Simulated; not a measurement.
System: fcc Au. Method: PBEsol (plane waves, PAW).

Run with plane-wave cutoff 520 eV, 18×18×18 k mesh, Fermi–Dirac smearing 0.1 eV, perturbation theory, force constants from a 6×6×6 q mesh, scalar-relativistic PAW data made under PBE.

Quasi-harmonic lattice constant against temperature at zero pressure (zero-point motion included); the last value is withheld.

```json
[
 {"T (K)": "300", "lattice constant (Å)": "4.1031"},
 {"T (K)": "400", "lattice constant (Å)": "4.1104"},
 {"T (K)": "500", "lattice constant (Å)": "4.1182"},
 {"T (K)": "600", "lattice constant (Å)": "4.1266"},
 {"T (K)": "700", "lattice constant (Å)": "4.1358"},
 {"T (K)": "800", "lattice constant (Å)": "?"}
]
```

Question: Fit a straight line to the rows shown and predict the value at 800 K, and give the mean linear expansion coefficient over the rows shown.

Answer: Means: 500 K and 4.11882 Å. Σ(T − T̄)(y − ȳ) = 8.1600 and Σ(T − T̄)² = 100000, so the slope is 8.16e-05 Å/K. Divided by the mean, α = 19.8 × 10⁻⁶/K. At 800 K: 4.11882 + (8.16e-05) × 300 = 4.1433 Å. The run gives 4.1460 Å.

At 300 K the run's own coefficient is 17.0 × 10⁻⁶/K.

Anharmonicity beyond the change of volume is left out.

The program is an electronic-structure code.
